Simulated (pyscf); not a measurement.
O=W(=O)(OH)–OH + H• → [O–W(=O)(=O)–OH]• + H₂ (hydrogen abstraction; doublet surface; H–O broken, H–H formed). Optimised with ωB97X-D3(BJ)/def2-SVP in PySCF. Energies in kcal/mol from the separated reactants.

```csv
level,barrier,reaction energy
ωB97X-D3(BJ)/def2-TZVP,___,___
PBE/def2-TZVP,12.5,+13.1
r²SCAN/def2-TZVP,12.4,+11.7
B3LYP-D3(BJ)/def2-TZVP,12.4,+11.1
ωB97M-D3(BJ)/def2-TZVP,19.7,+16.4
HF/def2-TZVP,___,+9.7
```

**Question.** Fill in the missing entries.

**Answer.** 
- ωB97X-D3(BJ)/def2-TZVP, barrier: 18.8
- ωB97X-D3(BJ)/def2-TZVP, reaction energy: +16.1
- HF/def2-TZVP, barrier: 27.0

At PBE this geometry lies under the product side: in single points on another level's saddle the reverse barrier vanishes, and the forward threshold there is about the reaction energy. One saddle was located; it need not be the lowest between these sides. The angle at the transferred H is 153°. Open-shell species with a d-block atom are single-reference here; other states, and whether the spin sits on metal or ligand, were not checked. Elements past Kr carry the def2 core potentials, without spin-orbit coupling.
